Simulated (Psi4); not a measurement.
# C3H8S (1-propanethiol): CCSD(T)/def2-SVP

What is the energy change on altering one bond length of C3H8S (1-propanethiol) at CCSD(T)/def2-SVP? 

The results are computed with Psi4 1.11.

## (1) The structure to begin with

C3H8S: 12 atoms, total charge 0, spin state singlet. As SMILES, `CCCS`. The coordinates come from a PBE0-D4/def2-TZVP relaxation. This is one conformer, not always the lowest.

Bond lengths: C1–C2 1.517 Å, C2–C3 1.519 Å, C3–S4 1.814 Å, C1–H5 1.094 Å, C1–H6 1.092 Å, C1–H7 1.092 Å, C2–H8 1.097 Å, C2–H9 1.094 Å, C3–H10 1.092 Å, C3–H11 1.093 Å, S4–H12 1.342 Å. Some angles: C1–C2–C3 113.9°, C2–C3–S4 115.3°, C1–C2–H8 109.5°, C1–C2–H9 109.9°, C3–C2–H8 107.6°, C3–C2–H9 109.0°, C2–C1–H5 111.2°, C2–C1–H6 111.2°, C2–C1–H7 111.1°, C2–C3–H10 110.3°.

## (2) The energy at CCSD(T)/def2-SVP

Contents of c3h8s.xyz:

```xyz
12
C3H8S
C     -1.283300    -0.379200    -0.272800
C      0.045200    -0.724800     0.373600
C      1.180600     0.206600    -0.015700
S      1.010700     1.918500     0.559900
H     -1.199600    -0.359800    -1.363700
H     -1.640700     0.599300     0.056300
H     -2.049500    -1.112000    -0.012100
H      0.337600    -1.742000     0.086700
H     -0.058900    -0.723300     1.462800
H      2.117600    -0.129200     0.434600
H      1.332400     0.212800    -1.097800
H      0.025600     2.287900    -0.272500
```

Contents of calc.py:

```python
import psi4

psi4.set_memory('1600 MB')
psi4.set_num_threads(1)
psi4.set_output_file('psi4.out', False)

with open('c3h8s.xyz') as f:
    atoms = ''.join(f.readlines()[2:])
mol = psi4.geometry('0 1\n' + atoms + 'symmetry c1\nno_reorient\nno_com')

psi4.set_options(dict(puream=True, e_convergence=1e-09, d_convergence=1e-08, scf_type='pk', num_frozen_docc=8))

e = psi4.energy("ccsd(t)/def2-SVP", molecule=mol)
print(f'total energy {e:.8f} hartree = {e * 27.211386:.5f} eV')
```

On the command line:

```console
python calc.py
```

psi4.out:

```text
[...]
  Running in c1 symmetry.
[...]
  Nuclear repulsion =  167.166507708797212
[...]
  Multiplicity = 1
[...]
  Nalpha       = 21
  Nbeta        = 21
[...]
    Number of basis functions: 100
[...]
   @RHF iter   1:  -515.47087203354101   -3.32124e-01   3.90846e-03 DIIS/ADIIS
[...]
   @RHF iter  11:  -515.58152312009372   -1.20508e-11   8.45042e-09 DIIS
[...]
    Orbital Energies [Eh]
    ---------------------
    Doubly Occupied:
       1A    -91.907095     2A    -11.259640     3A    -11.231411
       4A    -11.224198     5A     -8.942716     6A     -6.630759
       7A     -6.629344     8A     -6.627157     9A     -1.080741
      10A     -0.983263    11A     -0.884902    12A     -0.784167
      13A     -0.642330    14A     -0.622376    15A     -0.573272
      16A     -0.551734    17A     -0.508000    18A     -0.492107
      19A     -0.480402    20A     -0.441682    21A     -0.351821
[...]
  @RHF Final Energy:  -515.58152312009372
   => Energetics <=
    Nuclear Repulsion Energy =            167.1665077087972122
    One-Electron Energy =               -1039.7978241937862549
    Two-Electron Energy =                 357.0497933648953222
    Total Energy =                       -515.5815231200937205
[...]
 Multipole Moments:
 ------------------------------------------------------------------------------------
     Multipole            Electronic (a.u.)      Nuclear  (a.u.)        Total (a.u.)
 ------------------------------------------------------------------------------------
 L = 1.  Multiply by 2.5417464519 to convert [e a0] to [Debye]
 Dipole X            :        -27.9840487           27.7613996           -0.2226491
 Dipole Y            :        -46.5084979           46.0059494           -0.5025484
 Dipole Z            :        -16.9414402           16.5602370           -0.3812032
 Magnitude           :                                                    0.6689121
[...]
      * MP2 total energy                      = -516.153177399418041
[...]
      * CCSD total energy                     = -516.212519583983521
[...]
      * CCSD(T) total energy                  = -516.230719390909712
```

The script printed:

```text
total energy -516.23071939 hartree = -14047.35337 eV
```

Run time: 32 s. Hardware: 1 thread of AMD EPYC 9R45 (Zen 5), shared host; peak memory 0.81 GiB.

## (3) The distorted shape

Contents of job.inp:

```
memory 1600 MB

molecule m {
  0 1
  C     -1.325149    -0.388900     0.272633
  C      0.003351    -0.734500     0.919033
  C      1.138751     0.196900     0.529733
  S      0.968851     1.908800     1.105333
  H     -1.199600    -0.359800    -1.363700
  H     -1.682549     0.589600     0.601733
  H     -2.091349    -1.121700     0.533333
  H      0.295751    -1.751700     0.632133
  H     -0.100749    -0.733000     2.008233
  H      2.075751    -0.138900     0.980033
  H      1.290551     0.203100    -0.552367
  H     -0.016249     2.278200     0.272933
  units angstrom
  symmetry c1
  no_reorient
  no_com
}

set basis def2-SVP
set puream true
set e_convergence 1e-09
set d_convergence 1e-08
set scf_type pk
set num_frozen_docc 8

e = energy("ccsd(t)")
```

On the command line:

```console
psi4 -i job.inp -o job.out -n 1
```

job.out:

```text
[...]
  Running in c1 symmetry.
[...]
  Nuclear repulsion =  165.495092088764380
[...]
  Multiplicity = 1
[...]
  Nalpha       = 21
  Nbeta        = 21
[...]
    Number of basis functions: 100
[...]
   @RHF iter   1:  -515.37651343702544   -5.03801e-01   3.91930e-03 DIIS/ADIIS
[...]
   @RHF iter  12:  -515.49985963672884   -2.27374e-12   4.23587e-09 DIIS
[...]
    Orbital Energies [Eh]
    ---------------------
    Doubly Occupied:
       1A    -91.909157     2A    -11.279947     3A    -11.262111
       4A    -11.241950     5A     -8.944790     6A     -6.632830
       7A     -6.631413     8A     -6.629246     9A     -1.083823
      10A     -0.981809    11A     -0.879981    12A     -0.779686
      13A     -0.643733    14A     -0.631607    15A     -0.561256
      16A     -0.545045    17A     -0.519696    18A     -0.488646
      19A     -0.444956    20A     -0.419793    21A     -0.354332
[...]
  @RHF Final Energy:  -515.49985963672884
   => Energetics <=
    Nuclear Repulsion Energy =            165.4950920887643804
    One-Electron Energy =               -1036.2582930447708804
    Two-Electron Energy =                 355.2633413192775720
    Total Energy =                       -515.4998596367288428
[...]
 Multipole Moments:
 ------------------------------------------------------------------------------------
     Multipole            Electronic (a.u.)      Nuclear  (a.u.)        Total (a.u.)
 ------------------------------------------------------------------------------------
 L = 1.  Multiply by 2.5417464519 to convert [e a0] to [Debye]
 Dipole X            :        -24.7101071           24.5189905           -0.1911166
 Dipole Y            :        -45.7626893           45.2544054           -0.5082839
 Dipole Z            :        -58.8636258           58.8197155           -0.0439103
 Magnitude           :                                                    0.5447992
[...]
      * MP2 total energy                      = -516.076777951515965
[...]
      * CCSD total energy                     = -516.139856638360129
[...]
      * CCSD(T) total energy                  = -516.159723109645029
[...]
```

It took 32 s on 1 thread of AMD EPYC 9R45 (Zen 5), shared host; peak memory 0.81 GiB.

## (4) Outcome

At CCSD(T)/def2-SVP, 8 core orbitals frozen:

```
                                                         quantity          value
                                        first shape: total energy  -516.23072 Eh
                 first shape: HOMO energy (Hartree–Fock orbitals)       -9.57 eV
                 first shape: LUMO energy (Hartree–Fock orbitals)        4.38 eV
               first shape: HOMO–LUMO gap (Hartree–Fock orbitals)       13.95 eV
         first shape: correlation energy (8 core orbitals frozen)     -649.2 mEh
                                      first shape: (T) correction     -18.20 mEh
                                       first shape: T1 diagnostic          0.007
                                    distorted shape: total energy  -516.15972 Eh
             distorted shape: HOMO energy (Hartree–Fock orbitals)       -9.64 eV
             distorted shape: LUMO energy (Hartree–Fock orbitals)        3.68 eV
           distorted shape: HOMO–LUMO gap (Hartree–Fock orbitals)       13.32 eV
     distorted shape: correlation energy (8 core orbitals frozen)     -659.9 mEh
                                  distorted shape: (T) correction     -19.87 mEh
                                   distorted shape: T1 diagnostic          0.010
energy change with the C1–H5 bond stretched from 1.094 to 1.641 Å       1.932 eV
```

With the C1–H5 bond stretched from 1.094 to 1.641 Å the energy rises by 1.93 eV (45 kcal/mol). The first shape isn't relaxed at this level, so the change isn't measured from a minimum. The triples (first shape) make up 2.8 % of the correlation energy. The triples (distorted shape) make up 3.0 % of the correlation energy.
